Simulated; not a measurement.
Which is lower?

Two relaxed structures of C3H3O (charge -1), closed shell (PBE0-D4/def2-TZVPD; forces vanish, vibrations not checked).

A:

```xyz
7
angstrom
O -1.5685 -1.2454 0.8388
C -0.4798 -0.5776 0.3115
C 0.7569 -0.6630 -0.0896
C -0.1313 0.7397 -0.1159
H -1.2612 -2.1546 0.9472
H 0.1186 1.5411 0.5972
H -0.4549 1.1464 -1.0869
```

B:

O1  (-1.513, -1.259, 0.768)
C2  (-0.521, -0.662, 0.313)
C3  (0.726, -0.546, -0.122)
C4  (-0.063, 0.736, -0.137)
H5  (1.700, -0.955, -0.356)
H6  (0.116, 1.524, 0.616)
H7  (-0.444, 1.161, -1.082)
(Å)

Program: an electronic-structure code. Basis: def2-TZVPPD. Cores are frozen in the correlated methods. B3LYP uses VWN-RPA correlation.

Problem. Which structure is lower at CCSD(T), and by how much? (An estimate is asked for; the value comes from the calculation.)

Solution. By the calculation: B, by 147.8 kJ/mol (electronic energy, against the other). By their contacts, A is C₃H₃O ([OH][C]1[C][CH2]1), total charge -1 and B is C₃H₃O ([O][C]1[CH][CH2]1), total charge -1.

All methods give the same order:

```
   method  E(B) − E(A) (kJ/mol)
   PBE-D4                -169.7
r2SCAN-D4                -168.9
  PBE0-D4                -167.7
 B3LYP-D4                -163.9
  wB97M-V                -151.5
       HF                -152.0
      MP2                -154.6
     CCSD                -147.7
  CCSD(T)                -147.8
```

No T1 diagnostic of these runs exceeds 0.016.

Labels in which every atom is bracketed show which atoms are joined, not bond orders.

For scale, one of the runs: CCSD(T)/def2-TZVPPD, 202 basis functions, launched by `dft run in.yaml --threads 2 --pin off --events-out ev --progress --plain --max-ram 4352MiB`. The run took 81 s on 2 CPU threads of an Arm Neoverse V2 (shared host), with 2.7 GiB of host memory at its peak.
